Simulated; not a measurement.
Input (wB97M-V/def2-TZVPD):

Input:
```yaml
crystal:
  periodic: [false, false, false]
  atoms:
    - {symbol: C, position_ang: [1.54226198, 0.72996162, 0.05913173]}
    - {symbol: C, position_ang: [0.03147153, 0.87647747, 0.07696837]}
    - {symbol: S, position_ang: [-0.75215962, -0.79176236, -0.15332890]}
    - {symbol: H, position_ang: [-2.03095721, -0.51767938, 0.19283843]}
    - {symbol: H, position_ang: [-0.35906008, 1.29008580, 1.00363141]}
    - {symbol: H, position_ang: [-0.34842124, 1.44480575, -0.77233556]}
    - {symbol: H, position_ang: [1.97076533, 1.73043328, 0.13310748]}
    - {symbol: H, position_ang: [1.90704565, 0.14971257, 0.90670344]}
    - {symbol: H, position_ang: [1.90018607, 0.28177778, -0.86753168]}
    - {symbol: H, position_ang: [-0.44740576, -1.34957244, 1.04024839]}
basis:
  gaussian:
    orbitals: def2-TZVPD
hamiltonian:
  xc: {name: wB97M-V}
total_charge: 1
output: {forces: true}
```

End of the output:

```
integrals: 0.12 GiB planned
1001 factors; their error is unknown
integrals: 0.16 GiB planned
402 factors; integrals over basis functions are off by at most 1.7e-5 eV
mean field: 1.16 GiB planned
mean field evaluation 1: about -13007.0703 eV, gradient 5.8e1 eV
mean field evaluation 2: about -13009.5624 eV, gradient 4.7e1 eV
mean field evaluation 4: about -13014.7727 eV, gradient 1.5e0 eV
mean field evaluation 8: about -13014.7739 eV, gradient 4.5e-1 eV
mean field evaluation 16: about -13014.7742 eV, gradient 3.2e-5 eV
mean field -13014.77420919 eV, -478.2841304569 hartree, gradient 3.2e-5 eV, S^2 0.000000; 0 other end points of the search recorded, 0 dependent functions left out
the calculation of the forces begins
reference -13014.77426275 eV, -478.2841324251 hartree; 17, 17 occupied and 166, 166 virtual orbitals, 1001 factors
Total energy: -13014.77426275 eV, -478.2841324251 hartree
Atom 0 at     1.542262     0.729962     0.059132 Å, force    -0.008188     0.000824    -0.005177 eV/Å
Atom 1 at     0.031472     0.876477     0.076968 Å, force    -0.103044    -0.152131    -0.012403 eV/Å
Atom 2 at    -0.752160    -0.791762    -0.153329 Å, force     0.066690     0.154850     0.097269 eV/Å
Atom 3 at    -2.030957    -0.517679     0.192838 Å, force     0.106719    -0.005983    -0.008227 eV/Å
Atom 4 at    -0.359060     1.290086     1.003631 Å, force     0.008002    -0.013196    -0.019922 eV/Å
Atom 5 at    -0.348421     1.444806    -0.772336 Å, force     0.009962    -0.012292     0.018477 eV/Å
Atom 6 at     1.970765     1.730433     0.133107 Å, force    -0.017144    -0.039131    -0.000155 eV/Å
Atom 7 at     1.907046     0.149713     0.906703 Å, force    -0.016236     0.005901    -0.011297 eV/Å
Atom 8 at     1.900186     0.281778    -0.867532 Å, force    -0.018841     0.005407     0.013774 eV/Å
Atom 9 at    -0.447406    -1.349572     1.040248 Å, force    -0.027919     0.055751    -0.072340 eV/Å
Dipole moment:    -0.411351    -0.118666     0.203463 e Å
```
